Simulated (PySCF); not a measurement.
**NH3: NMR shifts at several levels of theory**

How much do the NMR shifts of NH3 (`N`) depend on the level of theory, and what does each level cost?

Computed with PySCF 2.14.0, with density-fitted response routines of our own, on a single molecule in the gas phase. Atoms count from 0, in the outputs and in this text.

## 1. The molecule as given

4 atoms, charge 0, multiplicity 1; geometry from: GFN2-xTB.

Bonds of the start (Å): N0–H1 1.01, N0–H2 1.01, N0–H3 1.01.

## 2. NMR shieldings: mPW1PW91/pcseg-1

The job: settings as JSON, then the geometry in Å.

```
{"job": {"kind": "nmr", "xc": "mPW1PW91", "basis": "pcseg-1", "pop": false}, "charge": 0, "multiplicity": 1}
N      0.005567     0.002694     0.269341
H      0.924501    -0.196064    -0.106804
H     -0.630350    -0.700539    -0.086466
H     -0.289484     0.898682    -0.098925
```

Method: GIAO mPW1PW91/pcseg-1 NMR shielding, non-relativistic, gas phase.

The run is started by

```
OMP_NUM_THREADS=1 python probes_run.py task.json out
```

This one command runs all jobs of the session in turn.

The program printed:

```text
coarse grid: 2928 points
cycle   1  E = -56.5003265881  dE = -8.587e-02  |g| = 3.454e-01  |ddm| = 1.534e+00
cycle   2  E = -56.4887937377  dE =  1.153e-02  |g| = 4.187e-01  |ddm| = 5.104e-01
cycle   3  E = -56.5262977842  dE = -3.750e-02  |g| = 1.734e-02  |ddm| = 2.837e-01
cycle   4  E = -56.5263599779  dE = -6.219e-05  |g| = 1.620e-03  |ddm| = 1.240e-02
cycle   5  E = -56.5263604717  dE = -4.938e-07  |g| = 2.005e-04  |ddm| = 1.198e-03
final grid: 27112 points
cycle   6  E = -56.5287884982  dE = -5.316e-06  |g| = 4.085e-03  |ddm| = 6.898e-03
cycle   7  E = -56.5287864097  dE =  2.089e-06  |g| = 5.222e-03  |ddm| = 6.075e-03
cycle   8  E = -56.5287921002  dE = -5.691e-06  |g| = 5.226e-05  |ddm| = 3.336e-03
cycle   9  E = -56.5287921012  dE = -9.140e-10  |g| = 1.270e-05  |ddm| = 6.543e-05
converged SCF energy = -56.5287921012

GIAO shielding tensors (ppm)
atom      isotropic    diamagn.    paramagn.     s11        s22        s33       span
  0 N      269.674     312.463     -42.789    235.844    286.579    286.598     50.754
  1 H       31.965      30.891       1.074     26.242     27.091     42.563     16.321
  2 H       31.962      30.891       1.071     26.240     27.088     42.558     16.318
  3 H       31.963      30.890       1.073     26.241     27.089     42.560     16.319
```

Run time: 0.36 s. Hardware: 1 thread of Intel Xeon at 2.30GHz, shared host.

Shifts follow as δ = σ(reference) − σ, with reference shieldings (ppm) from runs at the same level and on the same kind of geometry: ¹H TMS 31.91, ¹⁵N NH3 269.7. The references are single molecules in the gas phase, so shifts against H2O, NH3, PH3, H3PO4 or CFCl3 are not on the usual liquid scales and can be off by tens of ppm. This molecule is itself the reference for ¹⁵N, where its shift is zero by definition. Atoms listed in one row are averaged.

| atoms | environment | σ (ppm) | δ (ppm) |
| --- | --- | --- | --- |
| H1, H2, H3 | hydrogen on a nitrogen | 31.96 | -0.05 |
| N0 | nitrogen bonded to 3 H | 269.7 | 0.0 |

## 3. Shielding tensors: WP04/pcseg-1

The job: settings as JSON, then the geometry in Å.

```
{"job": {"kind": "nmr", "xc": "WP04", "basis": "pcseg-1", "pop": false}, "charge": 0, "multiplicity": 1}
N      0.005567     0.002694     0.269341
H      0.924501    -0.196064    -0.106804
H     -0.630350    -0.700539    -0.086466
H     -0.289484     0.898682    -0.098925
```

Level: GIAO WP04/pcseg-1 NMR shielding, non-relativistic, gas phase.

The program printed:

```text
coarse grid: 2928 points
cycle   1  E = -57.8354904526  dE = -5.031e-02  |g| = 5.528e-01  |ddm| = 1.601e+00
cycle   2  E = -57.7707718744  dE =  6.472e-02  |g| = 7.629e-01  |ddm| = 8.882e-01
cycle   3  E = -57.9006562217  dE = -1.299e-01  |g| = 1.943e-02  |ddm| = 5.399e-01
cycle   4  E = -57.9007416565  dE = -8.543e-05  |g| = 2.646e-03  |ddm| = 1.600e-02
cycle   5  E = -57.9007430414  dE = -1.385e-06  |g| = 3.916e-04  |ddm| = 2.240e-03
final grid: 27112 points
cycle   6  E = -57.9043302233  dE = -7.408e-06  |g| = 5.888e-03  |ddm| = 9.522e-03
cycle   7  E = -57.9043224625  dE =  7.761e-06  |g| = 8.489e-03  |ddm| = 9.370e-03
cycle   8  E = -57.9043376767  dE = -1.521e-05  |g| = 5.814e-05  |ddm| = 5.494e-03
cycle   9  E = -57.9043376774  dE = -6.858e-10  |g| = 1.509e-05  |ddm| = 4.442e-05
converged SCF energy = -57.9043376774

GIAO shielding tensors (ppm)
atom      isotropic    diamagn.    paramagn.     s11        s22        s33       span
  0 N      255.167     313.374     -58.207    223.885    270.798    270.817     46.932
  1 H       31.940      31.024       0.917     26.456     27.723     41.642     15.185
  2 H       31.937      31.025       0.913     26.455     27.720     41.637     15.183
  3 H       31.938      31.023       0.915     26.456     27.720     41.639     15.183
```

It took 0.5 s on 1 thread of Intel Xeon at 2.30GHz, shared host.

Key values: δ N0 0.0, H1 0.15 ppm (means over like atoms).

## 4. NMR shieldings: B97-2/pcseg-1

The job: settings as JSON, then the geometry in Å.

```
{"job": {"kind": "nmr", "xc": "B97-2", "basis": "pcseg-1", "pop": false}, "charge": 0, "multiplicity": 1}
N      0.005567     0.002694     0.269341
H      0.924501    -0.196064    -0.106804
H     -0.630350    -0.700539    -0.086466
H     -0.289484     0.898682    -0.098925
```

Method: GIAO B97-2/pcseg-1 NMR shielding, non-relativistic, gas phase.

The program printed:

```text
coarse grid: 2928 points
cycle   1  E = -56.4959950656  dE = -8.406e-02  |g| = 3.512e-01  |ddm| = 1.540e+00
cycle   2  E = -56.4815620668  dE =  1.443e-02  |g| = 4.382e-01  |ddm| = 5.305e-01
cycle   3  E = -56.5229159307  dE = -4.135e-02  |g| = 1.688e-02  |ddm| = 2.988e-01
cycle   4  E = -56.5229755589  dE = -5.963e-05  |g| = 1.687e-03  |ddm| = 1.248e-02
cycle   5  E = -56.5229760805  dE = -5.216e-07  |g| = 2.325e-04  |ddm| = 1.217e-03
final grid: 27112 points
cycle   6  E = -56.5235244914  dE = -8.676e-06  |g| = 8.476e-04  |ddm| = 6.699e-03
cycle   7  E = -56.5235244977  dE = -6.360e-09  |g| = 9.511e-04  |ddm| = 1.240e-03
cycle   8  E = -56.5235246850  dE = -1.872e-07  |g| = 8.337e-05  |ddm| = 6.546e-04
cycle   9  E = -56.5235246868  dE = -1.794e-09  |g| = 1.770e-05  |ddm| = 8.101e-05
cycle  10  E = -56.5235246868  dE = -8.086e-11  |g| = 1.216e-06  |ddm| = 2.032e-05
converged SCF energy = -56.5235246868

GIAO shielding tensors (ppm)
atom      isotropic    diamagn.    paramagn.     s11        s22        s33       span
  0 N      268.243     312.271     -44.028    234.770    284.969    284.988     50.218
  1 H       32.025      30.979       1.046     26.338     27.231     42.505     16.167
  2 H       32.022      30.979       1.042     26.337     27.228     42.501     16.164
  3 H       32.023      30.978       1.044     26.337     27.229     42.502     16.165
```

It took 0.41 s on 1 thread of Intel Xeon at 2.30GHz, shared host.

Key values: δ N0 0.0, H1 -0.04 ppm (means over like atoms).

## 5. Shielding tensors: BHandHLYP/pcseg-1

The job: settings as JSON, then the geometry in Å.

```
{"job": {"kind": "nmr", "xc": "BHandHLYP", "basis": "pcseg-1", "pop": false}, "charge": 0, "multiplicity": 1}
N      0.005567     0.002694     0.269341
H      0.924501    -0.196064    -0.106804
H     -0.630350    -0.700539    -0.086466
H     -0.289484     0.898682    -0.098925
```

With the program's defaults for keys left out, this is: GIAO BHandHLYP/pcseg-1 NMR shielding, non-relativistic, gas phase.

The program printed:

```text
coarse grid: 2928 points
cycle   1  E = -56.4855157022  dE = -1.088e-01  |g| = 2.837e-01  |ddm| = 1.520e+00
cycle   2  E = -56.4907153547  dE = -5.200e-03  |g| = 2.461e-01  |ddm| = 3.396e-01
cycle   3  E = -56.5032814137  dE = -1.257e-02  |g| = 1.920e-02  |ddm| = 1.657e-01
cycle   4  E = -56.5033617493  dE = -8.034e-05  |g| = 2.162e-03  |ddm| = 1.306e-02
cycle   5  E = -56.5033632759  dE = -1.527e-06  |g| = 2.267e-04  |ddm| = 2.594e-03
final grid: 27112 points
cycle   6  E = -56.5058954847  dE = -2.603e-06  |g| = 2.121e-03  |ddm| = 4.651e-03
cycle   7  E = -56.5058955723  dE = -8.759e-08  |g| = 2.069e-03  |ddm| = 2.661e-03
cycle   8  E = -56.5058964605  dE = -8.882e-07  |g| = 4.652e-05  |ddm| = 1.314e-03
cycle   9  E = -56.5058964618  dE = -1.303e-09  |g| = 6.269e-06  |ddm| = 8.524e-05
cycle  10  E = -56.5058964618  dE = -2.926e-11  |g| = 1.619e-06  |ddm| = 1.518e-05
converged SCF energy = -56.5058964618

GIAO shielding tensors (ppm)
atom      isotropic    diamagn.    paramagn.     s11        s22        s33       span
  0 N      270.599     312.272     -41.673    237.344    287.216    287.236     49.892
  1 H       31.899      30.880       1.019     26.095     26.940     42.661     16.567
  2 H       31.896      30.880       1.015     26.093     26.937     42.657     16.564
  3 H       31.896      30.879       1.017     26.094     26.937     42.658     16.565
```

Wall time 0.41 s (1 thread of Intel Xeon at 2.30GHz, shared host).

In short: δ N0 0.0, H1 0.16 ppm (means over like atoms).

## 6. NMR shieldings: CAM-B3LYP/pcseg-1

The job: settings as JSON, then the geometry in Å.

```
{"job": {"kind": "nmr", "xc": "CAM-B3LYP", "basis": "pcseg-1", "pop": false}, "charge": 0, "multiplicity": 1}
N      0.005567     0.002694     0.269341
H      0.924501    -0.196064    -0.106804
H     -0.630350    -0.700539    -0.086466
H     -0.289484     0.898682    -0.098925
```

With the program's defaults for keys left out, this is: GIAO CAM-B3LYP/pcseg-1 NMR shielding, non-relativistic, gas phase.

The program printed:

```text
coarse grid: 2928 points
cycle   1  E = -56.4885787973  dE = -1.026e-01  |g| = 3.173e-01  |ddm| = 1.525e+00
cycle   2  E = -56.4910549435  dE = -2.476e-03  |g| = 3.102e-01  |ddm| = 4.000e-01
cycle   3  E = -56.5107278502  dE = -1.967e-02  |g| = 1.923e-02  |ddm| = 1.987e-01
cycle   4  E = -56.5108049275  dE = -7.708e-05  |g| = 2.506e-03  |ddm| = 1.338e-02
cycle   5  E = -56.5108065864  dE = -1.659e-06  |g| = 2.597e-04  |ddm| = 2.305e-03
final grid: 27112 points
cycle   6  E = -56.5152678509  dE = -4.346e-06  |g| = 2.889e-03  |ddm| = 5.581e-03
cycle   7  E = -56.5152676699  dE =  1.810e-07  |g| = 3.080e-03  |ddm| = 3.651e-03
cycle   8  E = -56.5152696010  dE = -1.931e-06  |g| = 4.014e-05  |ddm| = 1.900e-03
cycle   9  E = -56.5152696018  dE = -8.359e-10  |g| = 6.411e-06  |ddm| = 7.814e-05
converged SCF energy = -56.5152696018

GIAO shielding tensors (ppm)
atom      isotropic    diamagn.    paramagn.     s11        s22        s33       span
  0 N      272.438     311.608     -39.170    237.432    289.931    289.951     52.519
  1 H       31.911      30.758       1.153     26.140     26.962     42.631     16.491
  2 H       31.908      30.758       1.150     26.138     26.959     42.626     16.488
  3 H       31.909      30.757       1.152     26.139     26.960     42.628     16.489
```

Run time: 0.47 s. Hardware: 1 thread of Intel Xeon at 2.30GHz, shared host.

In short: δ N0 0.0, H1 0.00 ppm (means over like atoms).

## 7. Nuclear shieldings: wB97X-D/pcseg-1

The job: settings as JSON, then the geometry in Å.

```
{"job": {"kind": "nmr", "xc": "wB97X-D", "basis": "pcseg-1", "pop": false}, "charge": 0, "multiplicity": 1}
N      0.005567     0.002694     0.269341
H      0.924501    -0.196064    -0.106804
H     -0.630350    -0.700539    -0.086466
H     -0.289484     0.898682    -0.098925
```

Method: GIAO wB97X-D/pcseg-1 NMR shielding, non-relativistic, gas phase.

The program printed:

```text
coarse grid: 2928 points
cycle   1  E = -56.5007649880  dE = -1.173e-01  |g| = 3.081e-01  |ddm| = 1.525e+00
cycle   2  E = -56.5081004694  dE = -7.335e-03  |g| = 2.659e-01  |ddm| = 3.620e-01
cycle   3  E = -56.5223959882  dE = -1.430e-02  |g| = 1.889e-02  |ddm| = 1.672e-01
cycle   4  E = -56.5224755625  dE = -7.957e-05  |g| = 3.116e-03  |ddm| = 1.270e-02
cycle   5  E = -56.5224788719  dE = -3.309e-06  |g| = 1.827e-04  |ddm| = 3.396e-03
final grid: 27112 points
cycle   6  E = -56.5263964409  dE = -1.667e-05  |g| = 3.929e-03  |ddm| = 9.317e-03
cycle   7  E = -56.5263972173  dE = -7.764e-07  |g| = 3.871e-03  |ddm| = 5.187e-03
cycle   8  E = -56.5264002127  dE = -2.995e-06  |g| = 1.750e-04  |ddm| = 2.244e-03
cycle   9  E = -56.5264002416  dE = -2.891e-08  |g| = 3.843e-05  |ddm| = 5.159e-04
cycle  10  E = -56.5264002440  dE = -2.353e-09  |g| = 1.038e-05  |ddm| = 1.999e-04
cycle  11  E = -56.5264002441  dE = -1.203e-10  |g| = 8.313e-07  |ddm| = 5.318e-05
converged SCF energy = -56.5264002441

GIAO shielding tensors (ppm)
atom      isotropic    diamagn.    paramagn.     s11        s22        s33       span
  0 N      269.673     312.853     -43.181    236.336    286.335    286.347     50.011
  1 H       31.962      30.930       1.032     26.232     27.121     42.534     16.302
  2 H       31.960      30.931       1.029     26.231     27.119     42.530     16.300
  3 H       31.960      30.929       1.031     26.231     27.119     42.531     16.300
```

It took 0.55 s on 1 thread of Intel Xeon at 2.30GHz, shared host.

Key values: δ N0 0.0, H1 0.02 ppm (means over like atoms).

[end of part 1 of 2]
